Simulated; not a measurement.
hcp Mg, treated with LDA (PAW).

Settings: plane-wave cutoff 520 eV, 16×16×10 k mesh (along the axes of the cell as run), Fermi–Dirac smearing 0.1 eV, perturbation theory, force constants from a 4×4×2 q mesh, scalar-relativistic PAW data made under PBE.

Quasi-harmonic results against temperature at zero pressure (zero-point motion included, B isothermal):

| T (K) | a (Å) | c (Å) | α along a (10⁻⁶/K) | α along c (10⁻⁶/K) | B (GPa) | C_P (J/K per mol of atoms) |
|---|---|---|---|---|---|---|
| 0 | 3.1430 | 5.1044 | 0.00 | 0.00 | 38.6 | 0.00 |
| 200 | 3.1512 | 5.1190 | 22.64 | 25.38 | 37.0 | 22.62 |
| 300 | 3.1588 | 5.1328 | 25.41 | 28.41 | 35.7 | 24.75 |
| 500 | 3.1761 | 5.1640 | 29.05 | 32.03 | 32.9 | 26.76 |
| 600 | 3.1856 | 5.1810 | 30.85 | 33.75 | 31.4 | 27.55 |
| 700 | 3.1958 | 5.1990 | 32.82 | 35.62 | 29.9 | 28.36 |
| 1000 | 3.2309 | 5.2604 | 40.74 | 43.22 | 24.9 | 31.38 |

The crystal is taken as a harmonic solid at every temperature: melting, phase changes and anharmonicity beyond the change of volume are not seen, nor the electrons' share in a metal.
